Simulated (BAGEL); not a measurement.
# C3H4FO (SMILES C[C](F)C=O): UHF/3-21G (density fitting with qzvpp-jkfit)

What is the vertical ionisation energy of C3H4FO at UHF/3-21G (density fitting with qzvpp-jkfit)? 

The calculation is run with BAGEL 1.2.2.

### Step 1. The molecule

The species is C3H4FO (9 atoms), meant as a doublet with charge 0. SMILES: `C[C](F)C=O`. The shape is that of a GFN2-xTB optimisation. This is one conformer, not always the lowest.

Bond lengths: C1–C2 1.474 Å, C2–F3 1.335 Å, C2–C4 1.419 Å, C4–O5 1.223 Å, C1–H6 1.085 Å, C1–H7 1.093 Å, C1–H8 1.093 Å, C4–H9 1.106 Å. Some angles: C1–C2–F3 115.1°, C1–C2–C4 126.6°, F3–C2–C4 118.4°, C2–C4–O5 125.8°, C2–C1–H6 110.7°, C2–C1–H7 110.2°, C2–C1–H8 110.2°, C2–C4–H9 112.9°, O5–C4–H9 121.3°, H6–C1–H7 109.6°.

### Step 2. A single-point energy at UHF/3-21G (density fitting with qzvpp-jkfit)

Contents of input.json:

```json
{ "bagel": [

{
  "title": "molecule",
  "basis": "3-21g",
  "df_basis": "qzvpp-jkfit",
  "angstrom": true,
  "geometry": [
    { "atom": "C", "xyz": [   -0.193530,   -1.128390,   -0.199610 ] },
    { "atom": "C", "xyz": [    0.397200,    0.221530,   -0.207510 ] },
    { "atom": "F", "xyz": [    1.511910,    0.346840,   -0.931790 ] },
    { "atom": "C", "xyz": [   -0.099310,    1.365500,    0.468740 ] },
    { "atom": "O", "xyz": [    0.405000,    2.480150,    0.455640 ] },
    { "atom": "H", "xyz": [   -1.098000,   -1.147960,    0.399070 ] },
    { "atom": "H", "xyz": [    0.523670,   -1.851290,    0.197080 ] },
    { "atom": "H", "xyz": [   -0.421620,   -1.446350,   -1.219780 ] },
    { "atom": "H", "xyz": [   -1.025330,    1.159970,    1.038180 ] }
  ]
},
{ "title": "uhf", "nopen": 1 },
{ "title": "print", "file": "orbitals.molden", "orbitals": true }

]}
```

Run with:

```sh
$ BAGEL_NUM_THREADS=1 BAGEL input.json > input.out
```

The log of the run:

```text
* using 1 threads per process

  ===============================================================
  ===============================================================

  *** Geometry ***

  { "atom" : "C", "xyz" : [     -0.365719,     -2.132348,     -0.377208 ] },
  { "atom" : "C", "xyz" : [      0.750599,      0.418631,     -0.392137 ] },
  { "atom" : "F", "xyz" : [      2.857096,      0.655433,     -1.760828 ] },
  { "atom" : "C", "xyz" : [     -0.187669,      2.580421,      0.885790 ] },
  { "atom" : "O", "xyz" : [      0.765339,      4.686804,      0.861035 ] },
  { "atom" : "H", "xyz" : [     -2.074919,     -2.169330,      0.754133 ] },
  { "atom" : "H", "xyz" : [      0.989593,     -3.498431,      0.372427 ] },
  { "atom" : "H", "xyz" : [     -0.796746,     -2.733205,     -2.305050 ] },
  { "atom" : "H", "xyz" : [     -1.937593,      2.192026,      1.961876 ] },

  Number of auxiliary basis functions:      451

  Since a DF basis is specified, we compute 2- and 3-index integrals:
    o Being stored without compression. Storage requirement is 0.010 GB

  Number of basis functions:       53
  Number of electrons      :       39

    * METHOD: MOLECULE                             0.13

  *** Open-shell HF ***

  === Nuclear Repulsion ===
   166.2608907098

      * DIIS with orbital gradients will be used.

  === UHF iteration (3-21g) ===
      0       -288.33808723          0.05771515           0.06
      1       -288.44202745          0.04898854           0.06
      2       -288.49675490          0.03858033           0.06
      3       -288.57446093          0.00244585           0.07
      4       -288.57916641          0.00170489           0.06
      5       -288.58219088          0.00131768           0.06
      6       -288.58565001          0.00079999           0.06
      7       -288.58699520          0.00051780           0.06
      8       -288.58759387          0.00022071           0.06
      9       -288.58764907          0.00007261           0.06
     10       -288.58765339          0.00003020           0.06
     11       -288.58765401          0.00001405           0.06
     12       -288.58765412          0.00000447           0.06
     13       -288.58765414          0.00000188           0.06
     14       -288.58765415          0.00000093           0.06
     15       -288.58765416          0.00000028           0.06
     16       -288.58765416          0.00000017           0.06
     17       -288.58765416          0.00000011           0.06
     18       -288.58765416          0.00000006           0.06
     19       -288.58765416          0.00000004           0.06
     20       -288.58765416          0.00000003           0.06
     21       -288.58765416          0.00000002           0.06
     22       -288.58765416          0.00000001           0.06
     23       -288.58765416          0.00000001           0.06
    * SCF iteration converged.

    * S^2 (UHF) is 0.9369

    * Permanent dipole moment:
           (    0.842395,     1.238729,    -0.209705) a.u.

    * METHOD: UHF                                  1.60

    * METHOD: PRINT                                0.01

  ===============================================================
```

Wall time 1.9 s (1 thread of Arm Neoverse V2, shared host).

### Step 3. The singlet cation, same level

Contents of hf.json:

```json
{ "bagel": [

{
  "title": "molecule",
  "basis": "3-21g",
  "df_basis": "qzvpp-jkfit",
  "angstrom": true,
  "geometry": [
    { "atom": "C", "xyz": [      -0.193530,      -1.128390,      -0.199610 ] },
    { "atom": "C", "xyz": [       0.397200,       0.221530,      -0.207510 ] },
    { "atom": "F", "xyz": [       1.511910,       0.346840,      -0.931790 ] },
    { "atom": "C", "xyz": [      -0.099310,       1.365500,       0.468740 ] },
    { "atom": "O", "xyz": [       0.405000,       2.480150,       0.455640 ] },
    { "atom": "H", "xyz": [      -1.098000,      -1.147960,       0.399070 ] },
    { "atom": "H", "xyz": [       0.523670,      -1.851290,       0.197080 ] },
    { "atom": "H", "xyz": [      -0.421620,      -1.446350,      -1.219780 ] },
    { "atom": "H", "xyz": [      -1.025330,       1.159970,       1.038180 ] }
  ]
},

{ "title": "hf", "charge": 1 },

{ "title": "print", "file": "orbitals.molden", "orbitals": true }

]}
```

Run with:

```sh
$ BAGEL_NUM_THREADS=1 BAGEL hf.json > hf.out
```

The log of the run:

```text
* using 1 threads per process

  ===============================================================
  ===============================================================

  *** Geometry ***

  { "atom" : "C", "xyz" : [     -0.365719,     -2.132348,     -0.377208 ] },
  { "atom" : "C", "xyz" : [      0.750599,      0.418631,     -0.392137 ] },
  { "atom" : "F", "xyz" : [      2.857096,      0.655433,     -1.760828 ] },
  { "atom" : "C", "xyz" : [     -0.187669,      2.580421,      0.885790 ] },
  { "atom" : "O", "xyz" : [      0.765339,      4.686804,      0.861035 ] },
  { "atom" : "H", "xyz" : [     -2.074919,     -2.169330,      0.754133 ] },
  { "atom" : "H", "xyz" : [      0.989593,     -3.498431,      0.372427 ] },
  { "atom" : "H", "xyz" : [     -0.796746,     -2.733205,     -2.305050 ] },
  { "atom" : "H", "xyz" : [     -1.937593,      2.192026,      1.961876 ] },

  Number of auxiliary basis functions:      451

  Since a DF basis is specified, we compute 2- and 3-index integrals:
    o Being stored without compression. Storage requirement is 0.010 GB

  Number of basis functions:       53
  Number of electrons      :       39

    * METHOD: MOLECULE                             0.13

  *** RHF ***

  === Nuclear Repulsion ===
   166.2608907098

      * DIIS with orbital gradients will be used.

  === RHF iteration (3-21g) ===
      0       -287.96576310          0.03443064           0.03
      1       -288.04711726          0.03336849           0.03
      2       -288.24661359          0.00302769           0.03
      3       -288.25122687          0.00143926           0.03
      4       -288.25209690          0.00062625           0.03
      5       -288.25241649          0.00027717           0.03
      6       -288.25245244          0.00010091           0.03
      7       -288.25245806          0.00002501           0.03
      8       -288.25245837          0.00001467           0.03
      9       -288.25245843          0.00000498           0.03
     10       -288.25245844          0.00000146           0.03
     11       -288.25245844          0.00000063           0.03
     12       -288.25245844          0.00000026           0.03
     13       -288.25245844          0.00000013           0.03
     14       -288.25245844          0.00000009           0.03
     15       -288.25245844          0.00000007           0.03
     16       -288.25245844          0.00000004           0.03
     17       -288.25245844          0.00000002           0.03
     18       -288.25245844          0.00000001           0.03
     19       -288.25245844          0.00000001           0.03
    * SCF iteration converged.

    * Permanent dipole moment:
           (    1.098011,     1.697337,    -0.250583) a.u.

    * METHOD: HF                                   0.70

    * METHOD: PRINT                                0.01

  ===============================================================
```

It took 1 s on 1 thread of Arm Neoverse V2, shared host.

### Step 4. Summary of results

At UHF/3-21G (density fitting with qzvpp-jkfit):

| quantity | value |
| --- | --- |
| doublet C3H4FO: total energy | -288.58765 Eh |
| doublet C3H4FO: dipole moment | 3.84 D |
| doublet C3H4FO: ⟨S²⟩ | 0.937 |
| singlet cation: total energy | -288.25246 Eh |
| singlet cation: HOMO energy | -19.65 eV |
| singlet cation: LUMO energy | -7.58 eV |
| singlet cation: HOMO–LUMO gap | 12.07 eV |
| vertical ionisation energy (to the singlet cation) | 9.121 eV |

The vertical ionisation energy comes to 9.12 eV (210 kcal/mol). Only the singlet of the ionised species was computed; a triplet could lie lower. ⟨S²⟩ (doublet C3H4FO) is 0.94 where a pure doublet has 0.75: the reference is spin-contaminated.
